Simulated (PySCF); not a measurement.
1,1-difluoro-2-chlorocyclopropane, C3H3ClF2.
Atom-mapped SMILES: `[F:1][C:2]1([F:3])[CH2:4][C@H:5]1[Cl:6]`

Structure used (PBE0-D3(BJ)/def2-TZVP), in Å, numbered top down from 1:
```
atom  x, y, z in Å
F1     0.420    0.351    1.818
C2    -0.100   -0.281    0.766
F3    -0.685   -1.421    1.161
C4    -0.691    0.502   -0.335
C5     0.610   -0.271   -0.531
Cl6    2.114    0.579   -0.711
H7    -0.606    1.578   -0.254
H8    -1.572    0.123   -0.836
H9     0.560   -1.178   -1.120
```

NICS is the negative of the GIAO shielding at a point without a nucleus: at the ring centre (0) and 1 Å above and below it (1); zz is the component along the ring normal. Level: GIAO PBE0/pcSseg-2 (PySCF, non-relativistic, gas phase) on the PBE0-D3(BJ)/def2-TZVP geometry, one conformer.

Ring bond lengths (Å), with Mayer bond orders in brackets: C2–C4 1.475 (1.03), C4–C5 1.526 (0.90), C5–C2 1.479 (1.01).

**Question.** Give the NICS values of each ring in ppm.

**Answer.** 
```
    ring                                            type  NICS(0)  NICS(1), two faces  NICS(1)zz, two faces  rms pucker (Å)  centre to ring atoms, mean (Å)
C2–C4–C5  3-membered carbocycle; formal bonds all single    -34.3         -7.6 / -6.4         -16.8 / -11.1            0.00                            0.86
```

**Question.** What do they say, and how far can they be read as aromaticity?

**Answer.** 
- C2–C4–C5: mean NICS(1)zz -13.9 ppm, shielded. C2, C4, C5 have four or more neighbours, so the value isn't read as a sign of a π ring current. The two faces differ by 5.7 ppm, so no symmetry operation interchanges them. NICS(0) lies 27 ppm below the mean NICS(1).

The PBE0/pcSseg-2 NMR shielding run behind this (9 atoms in its input) took 76 s (wall time) on 2 threads of Intel Xeon at 2.5 GHz, with a peak memory of 2 GiB. The host was shared with other jobs.
